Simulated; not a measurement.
# C2HF3: the cost of one run

Method: RKS PBE/def2-SVP.

**1. Starting point**

Bond lengths: F1–C2 1.361 Å, C2–C3 1.323 Å, C3–F4 1.353 Å, C3–F5 1.360 Å, C2–H6 1.095 Å. Angles: F1–C2–C3 120.7°, F1–C2–H6 113.9°, C3–C2–H6 125.4°, C2–C3–F4 122.2°, C2–C3–F5 120.6°, F4–C3–F5 116.7°.

Coordinates:

```xyz
6

F    -0.8820   -0.7864    1.3189
C    -0.3533    0.1893    0.5308
C     0.3174   -0.1198   -0.5675
F     0.5747   -1.4011   -0.9193
F     0.9130    0.8499   -1.3118
H    -0.5277    1.2041    0.9028
```

**2. End point A**

Contents of input.yaml:

```yaml
crystal:
  periodic: [false, false, false]
  atoms:
    - { symbol: F, position_ang: [-0.882, -0.7864, 1.3189] }
    - { symbol: C, position_ang: [-0.3533, 0.1893, 0.5308] }
    - { symbol: C, position_ang: [0.3174, -0.1198, -0.5675] }
    - { symbol: F, position_ang: [0.5747, -1.4011, -0.9193] }
    - { symbol: F, position_ang: [0.913, 0.8499, -1.3118] }
    - { symbol: H, position_ang: [-0.5277, 1.2041, 0.9028] }
basis:
  gaussian: { orbitals: def2-SVP }
hamiltonian:
  xc: pbe
relax:
  f_tol: 0.02
  max_steps: 50
output:
  orbitals: {}
```

Started as:

```console
$ dft run input.yaml --threads 1 --pin off --max-ram 2048MiB --backend cpu --events-out ev --progress --plain --runs-dir out
```

What time and memory should one allow on 1 thread of INTEL XEON PLATINUM 8581C at 2.30GHz (Emerald Rapids), shared host?

About 6.4 s, with a peak of 0.14 GiB.
